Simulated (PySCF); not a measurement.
**One shape, several levels: C4H6OS (SMILES C#CCS(C)=O)**

Wanted: a comparison of 6 runs (BHLYP/6-31G*, CAM-B3LYP/6-31G*, SVWN5/6-31G*, TPSS/6-31G*, r2SCAN/6-31G*, CCSD(T)/6-31G*) of C4H6OS. 

The results are computed with PySCF 2.14.0.

2 further runs of the same task are left out: 2 set aside as unsound or not needed.

## Step 1: Starting point

C4H6OS: 12 atoms, total charge 0, spin state singlet. As SMILES, `C#CCS(C)=O`. The coordinates come from a PBE0-D4/def2-TZVP relaxation. This is a higher conformer, about 10 kJ/mol above the lowest found by a separate search.

Bond lengths: C1–C2 1.199 Å, C2–C3 1.441 Å, C3–S4 1.839 Å, S4–C5 1.800 Å, S4–O6 1.476 Å, C1–H7 1.064 Å, C3–H8 1.094 Å, C3–H9 1.094 Å, C5–H10 1.091 Å, C5–H11 1.091 Å, C5–H12 1.090 Å. Some angles: C1–C2–C3 178.5°, C2–C3–S4 110.6°, C3–S4–C5 94.8°, C3–S4–O6 107.1°, C5–S4–O6 106.6°, C2–C1–H7 179.5°, C2–C3–H8 111.6°, C2–C3–H9 111.4°, S4–C3–H8 106.1°, S4–C3–H9 107.4°.

## Step 2: A single-point energy at BHLYP/6-31G(d) (spherical functions) (run 1)

File mol.xyz:

```xyz
12

C      1.313000     2.119900    -1.822000
C      1.026300     1.156100    -1.168500
C      0.645900     0.011200    -0.380100
S     -1.082200     0.186600     0.223600
C     -1.120500    -1.420000     1.035200
O     -1.065500     1.200500     1.295900
H      1.573300     2.977700    -2.395800
H      1.271300    -0.088700     0.512200
H      0.695700    -0.911400    -0.965900
H     -1.050300    -2.217600     0.293500
H     -0.309100    -1.481200     1.762300
H     -2.080100    -1.478400     1.548700
```

File run.py:

```python
from pyscf import gto, dft

molecule = gto.M(
    atom='mol.xyz',
    max_memory=1860,
    basis='6-31g*',
    charge=0,
    verbose=3,
)

myscf = dft.RKS(molecule, xc='bhandhlyp')
myscf.conv_tol = 1e-10
myscf.grids.level = 5
myscf.kernel()
if not myscf.converged:
    myscf = myscf.newton().run(myscf.mo_coeff, myscf.mo_occ)

e_tot = myscf.e_tot
print('Final energy', e_tot)
```

Command:

```console
$ OMP_NUM_THREADS=1 python run.py
```

Log:

```text
converged SCF energy = -629.150615412824
Final energy -629.1506154128236
```

Run time: 70 s. Hardware: 1 thread of Intel Xeon at 2.50GHz (Skylake/Cascade Lake), shared host; peak memory 0.53 GiB.

## Step 3: A single-point energy at CAM-B3LYP/6-31G(d) (spherical functions) (run 2)

File run.py:

```python
# C#CCS(C)=O
from pyscf import gto, dft

mol = gto.M(
    atom='''
C        1.313000       2.119900      -1.822000
C        1.026300       1.156100      -1.168500
C        0.645900       0.011200      -0.380100
S       -1.082200       0.186600       0.223600
C       -1.120500      -1.420000       1.035200
O       -1.065500       1.200500       1.295900
H        1.573300       2.977700      -2.395800
H        1.271300      -0.088700       0.512200
H        0.695700      -0.911400      -0.965900
H       -1.050300      -2.217600       0.293500
H       -0.309100      -1.481200       1.762300
H       -2.080100      -1.478400       1.548700
''',
    basis='6-31g*',
    max_memory=1860,
    verbose=4,
    charge=0,
)

calc0 = dft.RKS(mol, xc='cam-b3lyp')
calc0.grids.level = 5
calc0.conv_tol = 1e-10
calc0.kernel()
if not calc0.converged:
    calc0 = calc0.newton().run(calc0.mo_coeff, calc0.mo_occ)

etot = calc0.e_tot
print('E(%s) = %.9f' % ('CAM-B3LYP', etot))
```

Command:

```console
$ OMP_NUM_THREADS=1 python run.py
```

Log:

```text
PySCF version 2.14.0

[... 84 lines left out ...]
converged SCF energy = -629.180074923376
E(CAM-B3LYP) = -629.180074923
```

Wall time 2.3 min (1 thread of Intel Xeon at 2.50GHz (Skylake/Cascade Lake), shared host); peak memory 0.53 GiB.

Runs 3 to 5 aren't shown in full; the table further down has their settings and results.

## Step 4: The energy at CCSD(T)/6-31G(d) (spherical functions) (run 6)

File job.py:

```python
# C#CCS(C)=O
from pyscf import gto, cc

mol = gto.M(
    atom='''
C        1.313000       2.119900      -1.822000
C        1.026300       1.156100      -1.168500
C        0.645900       0.011200      -0.380100
S       -1.082200       0.186600       0.223600
C       -1.120500      -1.420000       1.035200
O       -1.065500       1.200500       1.295900
H        1.573300       2.977700      -2.395800
H        1.271300      -0.088700       0.512200
H        0.695700      -0.911400      -0.965900
H       -1.050300      -2.217600       0.293500
H       -0.309100      -1.481200       1.762300
H       -2.080100      -1.478400       1.548700
''',
    charge=0,
    basis='6-31g*',
    spin=0,
    verbose=3,
    max_memory=1860,
)

hf = mol.RHF()
hf.conv_tol = 1e-10
hf.kernel()
if not hf.converged:
    hf = hf.newton().run(hf.mo_coeff, hf.mo_occ)

mycc = cc.CCSD(hf, frozen=10)
mycc.kernel()
e_t = mycc.ccsd_t()
etot = mycc.e_tot + e_t
print('E(%s) = %.9f' % ('CCSD(T)', etot))
```

Command:

```console
$ OMP_NUM_THREADS=1 python job.py
```

Log:

```text
converged SCF energy = -627.197414695486
E(CCSD) = -628.0541371672285  E_corr = -0.8567224717421049
CCSD(T) correction = -0.0307130302041971
E(CCSD(T)) = -628.084850197
```

It took 2.8 min on 1 thread of Intel Xeon at 2.50GHz (Skylake/Cascade Lake), shared host; peak memory 0.75 GiB.

## Step 5: All runs side by side

| run | level | integration grid | frozen core orbitals | energy (Eh) | dipole moment (D) of the reference | HOMO energy (eV) | LUMO energy (eV) | wall time |
| --- | --- | --- | --- | --- | --- | --- | --- | --- |
| 1 | BHLYP/6-31G* (spherical functions) | 5 | – | -629.150615 | 3.91 | -7.78 | 1.74 | 70 s |
| 2 | CAM-B3LYP/6-31G* (spherical functions) | 5 | – | -629.180075 | 3.77 | -7.80 | 1.82 | 2.3 min |
| 3 | SVWN5/6-31G* (spherical functions) | 5 | – | -625.930948 | 3.51 | -5.22 | -0.58 | 53 s |
| 4 | TPSS/6-31G* (spherical functions) | 5 | – | -629.358001 | 3.47 | -5.17 | -0.21 | 2.2 min |
| 5 | r2SCAN/6-31G* (spherical functions) | 5 | – | -629.135079 | 3.57 | -5.42 | -0.21 | 2 min |
| 6 | CCSD(T)/6-31G* (spherical functions) | – | 10 | -628.084850 | 4.25 | -9.84 | 4.54 | 2.8 min |

## Step 6: Results

| quantity | value |
| --- | --- |
| run 6: total energy | -628.08485 Eh |
| run 6: dipole moment (Hartree–Fock density) | 4.25 D |
| run 6: HOMO energy (Hartree–Fock orbitals) | -9.84 eV |
| run 6: LUMO energy (Hartree–Fock orbitals) | 4.54 eV |
| run 6: HOMO–LUMO gap (Hartree–Fock orbitals) | 14.38 eV |
| run 6: correlation energy (10 core orbitals frozen) | -887.4 mEh |
| run 6: (T) correction | -30.71 mEh |
| run 6: T1 diagnostic | 0.015 |

In words: Over runs 1, 2, 3, 4, 5 the dipole moment (its size) runs from 3.47 D (TPSS/6-31G*) to 3.91 D (BHLYP/6-31G*). Over runs 1, 2, 3, 4, 5 the HOMO–LUMO gap runs from 4.64 eV (SVWN5/6-31G*) to 9.61 eV (CAM-B3LYP/6-31G*). Totals of different functionals can't be ranked against each other. All runs together took 11 min, the longest 2.8 min.
